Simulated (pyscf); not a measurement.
F–C(F)(O–SiH₃)–O–SiH₃ (SMILES FC(F)(O[SiH3])O[SiH3]) → H₃Si–O–SiH₃ (SMILES [SiH3]O[SiH3]) + O=C(F)–F (SMILES O=C(F)F) (elimination; singlet surface; O–Si, C–O broken, O–Si formed). Structures and frequencies: ωB97X-D3(BJ)/def2-SVP in PySCF. Energies in kJ/mol from the reactant's lowest minimum found.

```tsv
level	barrier	reaction energy
ωB97X-D3(BJ)/def2-TZVP	116.5	+30.7
PBE/def2-TZVP	100.1	+9.3
r²SCAN/def2-TZVP	109.9	+27.3
M06-2X/def2-TZVP	125.1	+43.1
ωB97M-D3(BJ)/def2-TZVP	?	?
HF/def2-TZVP	?	+11.6
```

### Question
What belongs in the gaps?

### Answer

- ωB97M-D3(BJ)/def2-TZVP, barrier: 116.9
- ωB97M-D3(BJ)/def2-TZVP, reaction energy: +25.8
- HF/def2-TZVP, barrier: 166.4

The functionals in the table span 25.0 kJ/mol in this barrier, from PBE to M06-2X. F–C(F)(O–SiH₃)–O–SiH₃ lies 147.4 kJ/mol over its isomer F–CH(F)–O–SiH₂–O–SiH₃ (electronic energy, ωB97M-D3(BJ)). One saddle was located; it need not be the lowest between these sides.
